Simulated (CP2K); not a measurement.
# C2HFS (SMILES FC1=CS1): GFN2-xTB

Aim: the vertical ionisation energy of C2HFS at GFN2-xTB, from 2 runs. 

Program for the calculation: CP2K 2026.2.

3 further runs of the same task are left out: 1 that didn't finish, 2 set aside as unsound or not needed.

## 1. Starting point

The species is C2HFS (5 atoms), meant as a singlet with charge 0. As SMILES, `FC1=CS1`. The shape is that of a GFN2-xTB optimisation.

Bond lengths: F1–C2 1.298 Å, C2–C3 1.283 Å, C2–S4 1.799 Å, C3–S4 1.889 Å, C3–H5 1.059 Å. Angles: F1–C2–C3 148.4°, F1–C2–S4 138.1°, C3–C2–S4 73.5°, C2–C3–S4 65.9°, C2–S4–C3 40.6°, C2–C3–H5 156.6°, S4–C3–H5 137.5°.

## 2. A single-point energy at GFN2-xTB

job.inp

```
&FORCE_EVAL
    METHOD Quickstep
    &DFT
        CHARGE 0
        MULTIPLICITY 1
        ! Quickstep
        &QS
            METHOD XTB
            EPS_DEFAULT 1.0E-10
            &XTB
                GFN_TYPE TBLITE
                &TBLITE
                    METHOD GFN2
                &END
                CHECK_ATOMIC_CHARGES F
            &END
        &END
        &POISSON
            PERIODIC NONE
            POISSON_SOLVER ANALYTIC
        &END
        ! self-consistent field
        &SCF
            SCF_GUESS ATOMIC
            EPS_SCF 1.0E-06
            MAX_SCF 150
            ADDED_MOS 2
            &DIAGONALIZATION
                ALGORITHM STANDARD
            &END
            &MIXING
                METHOD DIRECT_P_MIXING
                ALPHA 0.4
            &END
            &SMEAR ON
                METHOD FERMI_DIRAC
                ELECTRONIC_TEMPERATURE [K] 300
            &END
        &END
        ! extra output
        &PRINT
            &MOMENTS
                PERIODIC F
                REFERENCE COM
                MAX_MOMENT 1
            &END
            &MO ON
                ENERGIES T
                OCCUPATION_NUMBERS T
                NDIGITS 6
                &EACH
                    QS_SCF 0
                &END
                ADD_LAST NUMERIC
            &END
            &HIRSHFELD OFF
            &END
        &END
    &END
    &SUBSYS
        ! vacuum box
        &CELL
            ABC [angstrom] 14.4 14.5 14.4
            PERIODIC NONE
        &END
        &COORD
            SCALED T
            F    0.46597153   0.41252000   0.58193194
            C    0.47703056   0.47550276   0.51884028
            C    0.52620903   0.54173517   0.48600625
            S    0.41662847   0.51766966   0.41806806
            H    0.58337153   0.58748000   0.48209097
        &END
    &END
&END

&GLOBAL
    PROJECT job
    RUN_TYPE ENERGY
    PRINT_LEVEL MEDIUM
&END
```

Started as:

```bash
$ OMP_NUM_THREADS=1 cp2k.psmp -i job.inp -o job.out
```

Standard output:

```text
CP2K| version string:                                       CP2K version 2026.2
[...]
 GLOBAL| Method name                                                        CP2K
[...]
 GLOBAL| Run type                                                         ENERGY
[...]
                             - Atoms:                                          5
[...]
                             - Spherical basis functions:                     22
[...]
 Number of electrons:                                                         22
[...]
  *** SCF run converged in    14 steps ***
[...]
  Fermi energy:                                                -0.29801548640126
[...]
 TB_DIPOLE| Moment [Debye]          1.55326013       0.78657765       0.44163537
 TB_DIPOLE| Derivative [a.u.]       0.00000000       0.00000000       0.00000000
[...]
 ENERGY| Total FORCE_EVAL ( QS ) energy [hartree]            -12.652727403259144
[...]
```

It took 0.48 s on 1 thread of Arm Neoverse N1, shared host; peak memory 0.14 GiB.

## 3. The doublet cation, same level

gas.inp

```
&GLOBAL
    PROJECT gas
    RUN_TYPE ENERGY
    PRINT_LEVEL MEDIUM
&END GLOBAL

&FORCE_EVAL
    METHOD Quickstep
    &DFT
        CHARGE 1
        MULTIPLICITY 2
        UNRESTRICTED_KOHN_SHAM T
        &QS
            METHOD XTB
            EPS_DEFAULT 1.0E-10
            &XTB
                GFN_TYPE TBLITE
                &TBLITE
                    METHOD GFN2
                &END TBLITE
                CHECK_ATOMIC_CHARGES F
            &END XTB
        &END QS
        &POISSON
            PERIODIC NONE
            POISSON_SOLVER ANALYTIC
        &END POISSON
        &SCF
            SCF_GUESS ATOMIC
            EPS_SCF 1.0E-06
            MAX_SCF 150
            ADDED_MOS 2
            &DIAGONALIZATION
                ALGORITHM STANDARD
            &END DIAGONALIZATION
            &MIXING
                METHOD DIRECT_P_MIXING
                ALPHA 0.4
            &END MIXING
            &SMEAR ON
                METHOD FERMI_DIRAC
                ELECTRONIC_TEMPERATURE [K] 300
            &END SMEAR
        &END SCF
        &PRINT
            &MOMENTS
                PERIODIC F
                REFERENCE COM
                MAX_MOMENT 1
            &END MOMENTS
            &MO ON
                ENERGIES T
                OCCUPATION_NUMBERS T
                NDIGITS 6
                &EACH
                    QS_SCF 0
                &END EACH
                ADD_LAST NUMERIC
            &END MO
            &HIRSHFELD OFF
            &END HIRSHFELD
        &END PRINT
    &END DFT
    &SUBSYS
        &CELL
            ABC 14.4 14.5 14.4
            PERIODIC NONE
        &END CELL
        &COORD
            SCALED T
            F    0.46597153   0.41252000   0.58193194
            C    0.47703056   0.47550276   0.51884028
            C    0.52620903   0.54173517   0.48600625
            S    0.41662847   0.51766966   0.41806806
            H    0.58337153   0.58748000   0.48209097
        &END COORD
    &END SUBSYS
&END FORCE_EVAL
```

Started as:

```bash
$ OMP_NUM_THREADS=1 cp2k.psmp gas.inp > gas.out
```

Standard output:

```text
CP2K| version string:                                       CP2K version 2026.2
[...]
 GLOBAL| Method name                                                        CP2K
[...]
 GLOBAL| Run type                                                         ENERGY
[...]
                             - Atoms:                                          5
[...]
                             - Spherical basis functions:                     22
[...]
 Number of electrons:                                                         11
[...]
  *** SCF run converged in    15 steps ***
[...]
  Fermi energy:                                                -0.63681311664314
[...]
 TB_DIPOLE| Moment [Debye]          0.62455060       2.46797036      -2.29199071
 TB_DIPOLE| Derivative [a.u.]       0.00000000       0.00000000       0.00000000
[...]
 ENERGY| Total FORCE_EVAL ( QS ) energy [hartree]            -12.154082091387689
[...]
```

It took 0.49 s on 1 thread of Arm Neoverse N1, shared host; peak memory 0.14 GiB.

## 4. What came out

Level: GFN2-xTB.

| quantity | value |
| --- | --- |
| singlet C2HFS: total energy | -12.65273 Eh |
| singlet C2HFS: dipole moment (from atomic charges alone) | 1.80 D |
| singlet C2HFS: HOMO energy | -9.98 eV |
| singlet C2HFS: LUMO energy | -7.21 eV |
| singlet C2HFS: HOMO–LUMO gap | 2.77 eV |
| doublet cation: total energy | -12.15408 Eh |
| doublet cation: HOMO energy (highest over α and β) | -17.61 eV |
| doublet cation: LUMO energy (lowest over α and β) | -17.04 eV |
| vertical ionisation energy (to the doublet cation) | 13.569 eV |

**Reading.** The vertical ionisation energy comes to 13.57 eV (1309 kJ/mol). No empirical shift is applied, and without it xTB methods put this difference several eV too high. The dipole (singlet C2HFS) comes from point charges on the atoms alone, without atomic dipoles, so it is partial.
